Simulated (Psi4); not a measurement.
**H3NO (SMILES NO): MP3/def2-TZVPP**

Aim: the vertical singlet–triplet gap of H3NO at MP3/def2-TZVPP, from 2 runs. 

Program for the calculation: Psi4 1.11.

### Step 1. The molecule

H3NO has 5 atoms, charge 0, and is taken as a singlet. SMILES: `NO`. The shape is that of a PBE0-D4/def2-TZVP optimisation. This is one conformer, not always the lowest.

Bond lengths: N1–O2 1.422 Å, N1–H3 1.016 Å, N1–H4 1.016 Å, O2–H5 0.960 Å. Angles: N1–O2–H5 102.8°, O2–N1–H3 104.5°, O2–N1–H4 104.5°, H3–N1–H4 106.0°.

### Step 2. The energy at MP3/def2-TZVPP

Input file input.json:

```json
{
 "schema_name": "qcschema_input",
 "schema_version": 1,
 "molecule": {
  "schema_name": "qcschema_molecule",
  "schema_version": 2,
  "symbols": ["N", "O", "H", "H", "H"],
  "geometry": [-0.31203158, -0.68273915, -0.60692334, 0.68872958, 1.25863319, 0.96009425, -0.30743954, -2.24881188, 0.50412224, -2.15740583, -0.20756752, -0.84321469, 2.08816626, 1.88046647, -0.01405956],
  "molecular_charge": 0,
  "molecular_multiplicity": 1,
  "fix_symmetry": "c1"
 },
 "driver": "energy",
 "model": {
  "method": "mp3",
  "basis": "def2-TZVPP"
 },
 "keywords": {
  "puream": true,
  "e_convergence": 1e-09,
  "d_convergence": 1e-08,
  "scf_type": "pk",
  "num_frozen_docc": 2,
  "mp_type": "conv"
 }
}
```

Command:

```
psi4 --qcschema input.json -n 1 --memory 2200MB
```

stdout:

```text
[...]
  Running in c1 symmetry.
[...]
  Nuclear repulsion =   39.593666455499566
[...]
  Multiplicity = 1
[...]
  Nalpha       = 9
  Nbeta        = 9
[...]
    Number of basis functions: 104
[...]
   @RHF iter   1:  -130.98533537946236   -6.39197e-01   3.55392e-03 ADIIS/DIIS
[...]
   @RHF iter  11:  -131.04905921254326   -3.29692e-12   2.89453e-09 DIIS
[...]
    Orbital Energies [Eh]
    ---------------------
    Doubly Occupied:
       1A    -20.582502     2A    -15.602576     3A     -1.399153
       4A     -1.077771     5A     -0.690304     6A     -0.677218
       7A     -0.621317     8A     -0.481077     9A     -0.425741
[...]
  @RHF Final Energy:  -131.04905921254326
   => Energetics <=
    Nuclear Repulsion Energy =             39.5936664554995659
    One-Electron Energy =                -258.1701352829687153
    Two-Electron Energy =                  87.5274096149258867
    Total Energy =                       -131.0490592125432556
[...]
 Multipole Moments:
 ------------------------------------------------------------------------------------
     Multipole            Electronic (a.u.)      Nuclear  (a.u.)        Total (a.u.)
 ------------------------------------------------------------------------------------
 L = 1.  Multiply by 2.5417464519 to convert [e a0] to [Debye]
 Dipole X            :          0.3467322           -0.4672831           -0.1205510
 Dipole Y            :          0.5349632           -0.7320415           -0.1970783
 Dipole Z            :          0.3338599           -0.4650567           -0.1311968
 Magnitude           :                                                    0.2656784
[...]
	SCS-MP2 Total Energy (a.u.)        :  -131.50927317715841
	SOS-MP2 Total Energy (a.u.)        :  -131.50712820301786
[...]
	SOS-PI-MP2 Total Energy (a.u.)     :  -131.54236427920821
[...]
	MP2 Total Energy (a.u.)            :  -131.51356312543956
[...]
	SCS-MP3 Total Energy (a.u.)        :  -131.51179740054249
[...]
	MP3 Total Energy (a.u.)            :  -131.52366001897590
[...]
```

The result, in JSON:

```text
{
 "driver": "energy",
 "model": {
  "method": "mp3",
  "basis": "def2-TZVPP"
 },
 "success": true,
 "return_result": -131.5236600189759,
 "properties": {
  "calcinfo_nbasis": 104,
  "calcinfo_nmo": 104,
  "calcinfo_nalpha": 9,
  "calcinfo_nbeta": 9,
  "calcinfo_natom": 5,
  "nuclear_repulsion_energy": 39.593666455499566,
  "return_energy": -131.5236600189759,
  "scf_one_electron_energy": -258.1701352829687,
  "scf_two_electron_energy": 87.52740961492589,
  "scf_dipole_moment": [-0.1205509585336264, -0.19707830143242977, -0.1311968048741579],
  "scf_total_energy": -131.04905921254326,
  "scf_iterations": 11,
  "mp2_same_spin_correlation_energy": -0.11214315099275449,
  "mp2_opposite_spin_correlation_energy": -0.352360761903547,
  "mp2_singles_energy": 0.0,
  "mp2_doubles_energy": -0.4645039128963015,
  "mp2_correlation_energy": -0.4645039128963049,
  "mp2_total_energy": -131.51356312543956
 }
}
```

Run time: 15 s. Hardware: 1 thread of Intel Xeon Platinum 8259CL at 2.50GHz (Skylake/Cascade Lake), shared host; peak memory 1.4 GiB.

### Step 3. The triplet

Input file calc.dat:

```
memory 2.2 GB

molecule molecule1 {
  0 3
  N     -0.165120    -0.361290    -0.321170
  O      0.364460     0.666040     0.508060
  H     -0.162690    -1.190020     0.266770
  H     -1.141650    -0.109840    -0.446210
  H      1.105010     0.995100    -0.007440
  units angstrom
  symmetry c1
}

set {
  reference       uhf
  puream          true
  e_convergence   1e-09
  d_convergence   1e-08
  scf_type        pk
  num_frozen_docc 2
  maxiter         100
  mp_type         conv
}

E, wfn = energy("mp3/def2-TZVPP", return_wfn=True)
```

Command:

```
psi4 -i calc.dat -o calc.out -n 1
```

calc.out:

```text
[...]
  Running in c1 symmetry.
[...]
  Nuclear repulsion =   39.593666393662183
[...]
  Multiplicity = 3
[...]
  Nalpha       = 10
  Nbeta        = 8
[...]
    Number of basis functions: 104
[...]
   @UHF iter   1:  -130.71212858369876   -3.65990e-01   4.05922e-03 ADIIS/DIIS
[...]
   @UHF iter  22:  -130.80579151251345   -2.38174e-11   9.49969e-09 DIIS
[...]
   @S^2 Observed:                2.021096886E+00
[...]
    Orbital Energies [Eh]
    ---------------------
    Alpha Occupied:
       1A    -20.552737     2A    -15.687431     3A     -1.454289
       4A     -1.173975     5A     -0.752945     6A     -0.731004
       7A     -0.711208     8A     -0.561479     9A     -0.491137
      10A     -0.151172
    Alpha Virtual:
      11A      0.110662    12A      0.179781    13A      0.197977
      14A      0.404912    15A      0.431233    16A      0.431857
      17A      0.528194    18A      0.556153    19A      0.570651
      20A      0.603741    21A      0.624784    22A      0.673541
      23A      0.722315    24A      0.779491    25A      0.822632
[...]
  @UHF Final Energy:  -130.80579151251345
   => Energetics <=
    Nuclear Repulsion Energy =             39.5936663936621827
    One-Electron Energy =                -257.6507077636026679
    Two-Electron Energy =                  87.2512498574270268
    Total Energy =                       -130.8057915125134514
  UHF NO Occupations:
  HONO-2 :    8  A 1.9962033
  HONO-1 :    9  A 1.0000000
  HONO-0 :   10  A 1.0000000
  LUNO+0 :   11  A 0.0037967
  LUNO+1 :   12  A 0.0022937
[...]
 Multipole Moments:
 ------------------------------------------------------------------------------------
     Multipole            Electronic (a.u.)      Nuclear  (a.u.)        Total (a.u.)
 ------------------------------------------------------------------------------------
 L = 1.  Multiply by 2.5417464519 to convert [e a0] to [Debye]
 Dipole X            :         -0.0399989           -0.4672831           -0.5072821
 Dipole Y            :         -0.0106271           -0.7320415           -0.7426687
 Dipole Z            :          0.0374979           -0.4650567           -0.4275589
 Magnitude           :                                                    0.9958406
[...]
	SCS-MP2 Total Energy (a.u.)        :  -131.24351383582800
	SOS-MP2 Total Energy (a.u.)        :  -131.23764044737783
[...]
	SOS-PI-MP2 Total Energy (a.u.)     :  -131.27085959621354
[...]
	MP2 Total Energy (a.u.)            :  -131.25526061272825
[...]
	SCS-MP3 Total Energy (a.u.)        :  -131.24577671231000
[...]
	MP3 Total Energy (a.u.)            :  -131.26431211865631
[...]
```

Wall time 31 s (1 thread of Intel Xeon Platinum 8259CL at 2.50GHz (Skylake/Cascade Lake), shared host); peak memory 1.5 GiB.

### Step 4. Summary of results

Level: MP3/def2-TZVPP, 2 core orbitals frozen.

| quantity | value |
| --- | --- |
| singlet: total energy | -131.52366 Eh |
| singlet: HOMO energy (Hartree–Fock orbitals) | -11.58 eV |
| singlet: LUMO energy (Hartree–Fock orbitals) | 3.65 eV |
| singlet: HOMO–LUMO gap (Hartree–Fock orbitals) | 15.24 eV |
| singlet: correlation energy (2 core orbitals frozen) | -474.6 mEh |
| triplet: total energy | -131.26431 Eh |
| triplet: HOMO energy (Hartree–Fock orbitals) (highest over α and β) | -4.11 eV |
| triplet: LUMO energy (Hartree–Fock orbitals) (lowest over α and β) | 1.17 eV |
| triplet: correlation energy (2 core orbitals frozen) | -458.5 mEh |
| triplet: ⟨S²⟩ of the reference determinant | 2.021 |
| vertical energy of the triplet above the singlet | 7.057 eV |

**Reading.** At this shape the triplet lies 7.06 eV (163 kcal/mol) above the singlet.
